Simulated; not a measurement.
## Counterpoise correction, worked out

The pair of HCl (SMILES Cl, atoms 1–2) and C2H4O (SMILES CC=O, atoms 3–9), both closed shells, in one local arrangement (a lower one may exist), relaxed at PBE0-D4/def2-TZVP:

Cl1  (0.033, 0.461, -3.473)
H2  (-0.092, -0.268, -2.388)
C3  (0.006, -0.095, 1.478)
C4  (0.007, 0.035, -0.001)
O5  (-0.186, -0.883, -0.761)
H6  (-0.193, -1.120, 1.785)
H7  (-0.745, 0.582, 1.898)
H8  (0.973, 0.239, 1.868)
H9  (0.199, 1.049, -0.406)
(Å)

Basis: def2-TZVPPD; cores frozen in the correlated methods.

CCSD(T) total energies in eV:

| system | geometry | basis functions | energy |
| --- | --- | --- | --- |
| pair | pair | all | -16706.08939 |
| HCl | as in the pair | all (partner as ghosts) | -12526.31743 |
| C2H4O | as in the pair | all (partner as ghosts) | -4179.51918 |
| HCl | as in the pair | its own | -12526.29754 |
| C2H4O | as in the pair | its own | -4179.50162 |
| HCl | free (PBE0-D4 minimum) | its own | -12526.32009 |
| C2H4O | free (PBE0-D4 minimum) | its own | -4179.50091 |

(1) Work out the interaction energy with and without the counterpoise correction, the superposition error, and the binding energy from the relaxed fragments.

T1 diagnostic: at most 0.015.

## Answers

(1) Without correction: -16706.08939 − (-12526.29754) − (-4179.50162) = -0.29023 eV.
With correction (each fragment in the whole basis): -16706.08939 − (-12526.31743) − (-4179.51918) = -0.25278 eV = -5.83 kcal/mol.
The superposition error is the difference, 0.03745 eV, 13 % of the uncorrected value: each fragment borrows its partner's functions.
Deformation from the free shapes: 0.02255 eV for HCl and -0.00071 eV for C2H4O (a small negative value is possible, since the free shapes are minima of another method).
Binding energy from relaxed fragments: -0.25278 + 0.02255 + (-0.00071) = -0.23094 eV = -5.33 kcal/mol (electronic, without zero-point energy; negative means bound). For comparison, the corrected interaction energy by CCSD(T) at an estimated basis limit (MP2 extrapolated from triple and quadruple zeta, plus CCSD(T) − MP2 in triple zeta) is -0.290 eV; triple zeta with the correction binds less.

For scale, one of the runs: CCSD(T)/def2-TZVPPD, 250 basis functions, launched by `dft run in.yaml --threads 4 --pin off --events-out ev --progress --plain --max-ram 9574MiB`. Hardware: 4 CPU threads of an AMD EPYC 9B45, shared host. Wall time 45 s; peak host memory 5.3 GiB.
